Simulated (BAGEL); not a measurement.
**C2H6Al (SMILES [CH3][Al][CH3]): UHF/3-21G (density fitting with qzvpp-jkfit)**

Aim: the vertical electron affinity of C2H6Al at UHF/3-21G (density fitting with qzvpp-jkfit), from 2 runs. 

The results are computed with BAGEL 1.2.2.

2 further runs of the same task are left out: 1 that didn't finish, 1 set aside as unsound or not needed.

**1. The molecule**

The species is C2H6Al (9 atoms), meant as a doublet with charge 0. As SMILES, `[CH3][Al][CH3]`. The shape is that of a PBE0-D4/def2-TZVP optimisation.

Bond lengths: C1–Al2 1.972 Å, Al2–C3 1.969 Å, C1–H4 1.095 Å, C1–H5 1.095 Å, C1–H6 1.095 Å, C3–H7 1.097 Å, C3–H8 1.097 Å, C3–H9 1.091 Å. Some angles: C1–Al2–C3 118.6°, Al2–C1–H4 111.5°, Al2–C1–H5 111.1°, Al2–C1–H6 111.0°, Al2–C3–H7 109.3°, Al2–C3–H8 109.4°, Al2–C3–H9 114.5°, H4–C1–H5 108.3°, H4–C1–H6 108.2°, H5–C1–H6 106.6°.

**2. A single-point energy at UHF/3-21G (density fitting with qzvpp-jkfit)**

File input.json:

```json
{ "bagel" : [

{
  "title" : "molecule",
  "basis" : "3-21g",
  "df_basis" : "qzvpp-jkfit",
  "angstrom" : true,
  "geometry" : [
    { "atom" : "C", "xyz" : [      -0.810700,       1.130600,      -0.941500 ] },
    { "atom" : "Al", "xyz" : [       0.731000,       0.705500,       0.211900 ] },
    { "atom" : "C", "xyz" : [       0.877300,      -1.111400,       0.957800 ] },
    { "atom" : "H", "xyz" : [      -1.467800,       0.264500,      -1.069000 ] },
    { "atom" : "H", "xyz" : [      -0.481900,       1.460900,      -1.931900 ] },
    { "atom" : "H", "xyz" : [      -1.401500,       1.950000,      -0.519700 ] },
    { "atom" : "H", "xyz" : [       0.915300,      -1.838200,       0.137400 ] },
    { "atom" : "H", "xyz" : [      -0.021800,      -1.337900,       1.543500 ] },
    { "atom" : "H", "xyz" : [       1.748700,      -1.270300,       1.594400 ] }
  ]
},

{ "title" : "uhf", "nopen" : 1 },

{ "title" : "print", "file" : "orbitals.molden", "orbitals" : true }

]}
```

The run is started by

```sh
$ BAGEL_NUM_THREADS=1 BAGEL input.json > input.out
```

The log of the run:

```text
* using 1 threads per process

  ===============================================================
  ===============================================================

  *** Geometry ***

  { "atom" : "C", "xyz" : [     -1.532001,      2.136524,     -1.779177 ] },
  { "atom" : "Al", "xyz" : [      1.381390,      1.333202,      0.400433 ] },
  { "atom" : "C", "xyz" : [      1.657857,     -2.100242,      1.809980 ] },
  { "atom" : "H", "xyz" : [     -2.773740,      0.499833,     -2.020117 ] },
  { "atom" : "H", "xyz" : [     -0.910659,      2.760701,     -3.650762 ] },
  { "atom" : "H", "xyz" : [     -2.648451,      3.684966,     -0.982091 ] },
  { "atom" : "H", "xyz" : [      1.729666,     -3.473695,      0.259648 ] },
  { "atom" : "H", "xyz" : [     -0.041196,     -2.528265,      2.916792 ] },
  { "atom" : "H", "xyz" : [      3.304564,     -2.400519,      3.012979 ] },

  Number of auxiliary basis functions:      386

  Since a DF basis is specified, we compute 2- and 3-index integrals:
    o Being stored without compression. Storage requirement is 0.006 GB

  Number of basis functions:       43
  Number of electrons      :       31

    * METHOD: MOLECULE                             0.10

  *** Open-shell HF ***

  === Nuclear Repulsion ===
    88.8574735225

      * DIIS with orbital gradients will be used.

  === UHF iteration (3-21g) ===
      0       -319.25909339          0.04865051           0.03
      1       -319.34782982          0.01789285           0.03
      2       -319.36228690          0.00831764           0.03
      3       -319.36527302          0.00123752           0.03
      4       -319.36588676          0.00031298           0.03
      5       -319.36597585          0.00006558           0.03
      6       -319.36598893          0.00001623           0.03
      7       -319.36599051          0.00000640           0.03
      8       -319.36599077          0.00000258           0.03
      9       -319.36599082          0.00000064           0.03
     10       -319.36599083          0.00000032           0.03
     11       -319.36599084          0.00000012           0.03
     12       -319.36599084          0.00000005           0.03
     13       -319.36599084          0.00000002           0.03
     14       -319.36599084          0.00000001           0.03
    * SCF iteration converged.

    * S^2 (UHF) is 0.7520

    * Permanent dipole moment:
           (   -0.009410,    -0.015344,    -0.000593) a.u.

    * METHOD: UHF                                  0.52

    * METHOD: PRINT                                0.01

  ===============================================================
```

Run time: 0.74 s. Hardware: 1 thread of Arm Neoverse V1, shared host.

**3. The singlet anion, same level**

File hf.json:

```json
{ "bagel": [

{
  "title": "molecule",
  "basis": "3-21g",
  "df_basis": "qzvpp-jkfit",
  "angstrom": true,
  "geometry": [
    { "atom": "C", "xyz": [   -0.810700,    1.130600,   -0.941500 ] },
    { "atom": "Al", "xyz": [    0.731000,    0.705500,    0.211900 ] },
    { "atom": "C", "xyz": [    0.877300,   -1.111400,    0.957800 ] },
    { "atom": "H", "xyz": [   -1.467800,    0.264500,   -1.069000 ] },
    { "atom": "H", "xyz": [   -0.481900,    1.460900,   -1.931900 ] },
    { "atom": "H", "xyz": [   -1.401500,    1.950000,   -0.519700 ] },
    { "atom": "H", "xyz": [    0.915300,   -1.838200,    0.137400 ] },
    { "atom": "H", "xyz": [   -0.021800,   -1.337900,    1.543500 ] },
    { "atom": "H", "xyz": [    1.748700,   -1.270300,    1.594400 ] }
  ]
},
{ "title": "hf", "charge": -1 },
{ "title": "print", "file": "orbitals.molden", "orbitals": true }

]}
```

The run is started by

```sh
$ BAGEL_NUM_THREADS=1 BAGEL hf.json > hf.out
```

The log of the run:

```text
* using 1 threads per process

  ===============================================================
  ===============================================================

  *** Geometry ***

  { "atom" : "C", "xyz" : [     -1.532001,      2.136524,     -1.779177 ] },
  { "atom" : "Al", "xyz" : [      1.381390,      1.333202,      0.400433 ] },
  { "atom" : "C", "xyz" : [      1.657857,     -2.100242,      1.809980 ] },
  { "atom" : "H", "xyz" : [     -2.773740,      0.499833,     -2.020117 ] },
  { "atom" : "H", "xyz" : [     -0.910659,      2.760701,     -3.650762 ] },
  { "atom" : "H", "xyz" : [     -2.648451,      3.684966,     -0.982091 ] },
  { "atom" : "H", "xyz" : [      1.729666,     -3.473695,      0.259648 ] },
  { "atom" : "H", "xyz" : [     -0.041196,     -2.528265,      2.916792 ] },
  { "atom" : "H", "xyz" : [      3.304564,     -2.400519,      3.012979 ] },

  Number of auxiliary basis functions:      386

  Since a DF basis is specified, we compute 2- and 3-index integrals:
    o Being stored without compression. Storage requirement is 0.006 GB

  Number of basis functions:       43
  Number of electrons      :       31

    * METHOD: MOLECULE                             0.10

  *** RHF ***

  === Nuclear Repulsion ===
    88.8574735225

      * DIIS with orbital gradients will be used.

  === RHF iteration (3-21g) ===
      0       -319.16857521          0.02978300           0.01
      1       -319.30069812          0.01195611           0.01
      2       -319.32412408          0.00146819           0.02
      3       -319.32567911          0.00030823           0.02
      4       -319.32582693          0.00009765           0.01
      5       -319.32584137          0.00001945           0.01
      6       -319.32584190          0.00000384           0.01
      7       -319.32584192          0.00000072           0.01
      8       -319.32584192          0.00000030           0.02
      9       -319.32584192          0.00000007           0.02
     10       -319.32584192          0.00000002           0.02
     11       -319.32584192          0.00000001           0.02
    * SCF iteration converged.

    * Permanent dipole moment:
           (    1.542480,     1.539067,     0.449853) a.u.

    * METHOD: HF                                   0.25

    * METHOD: PRINT                                0.01

  ===============================================================
```

Run time: 0.48 s. Hardware: 1 thread of Arm Neoverse V1, shared host.

**4. What came out**

Level: UHF/3-21G (density fitting with qzvpp-jkfit).

```
                                                            quantity          value
                                        doublet C2H6Al: total energy  -319.36599 Eh
                                       doublet C2H6Al: dipole moment         0.05 D
                                                doublet C2H6Al: ⟨S²⟩          0.752
                                         singlet anion: total energy  -319.32584 Eh
                                          singlet anion: HOMO energy        0.49 eV
                                          singlet anion: LUMO energy        7.24 eV
singlet anion: HOMO–LUMO gap (to an unbound level, set by the basis)        6.75 eV
                   vertical electron affinity (to the singlet anion)      -1.093 eV
```

In words: The anion lies 1.09 eV (25 kcal/mol) above the neutral: the electron isn't bound at this level, and such a value depends on the basis. Without diffuse functions anions come out too high. Hartree–Fock misses the correlation that binds many anions. The HOMO (singlet anion) lies at positive energy, 0.49 eV: the electron is unbound at this level or held by a compact basis; values depend on the basis.
